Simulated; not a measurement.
Species: lead atom, Pb, charge 0, multiplicity 3.

Parts of the frozen-core correlation energy in def2-SVP (unnamed code hartree). Frozen orbitals: 9; correlated occupied orbitals by spin: 3 and 1; virtual: 14 and 16. UHF or UKS for open shells. No spin-orbit coupling. In def2 rows, elements after Kr have scalar-relativistic effective core potentials.

```
term                            value
-------------------------  ----------
reference (HF)             -191.83338
MP2 opposite-spin            -0.02298
MP2 same-spin                -0.00550
CCSD correlation             -0.03912
(T)                          -0.00035
CCSDT minus CCSD(T)          -0.00013
CCSDT(Q) minus CCSD(T)       -0.00014
T1 diagnostic                   0.007
largest doubles amplitude       0.071
<S^2> of the reference          2.010
```
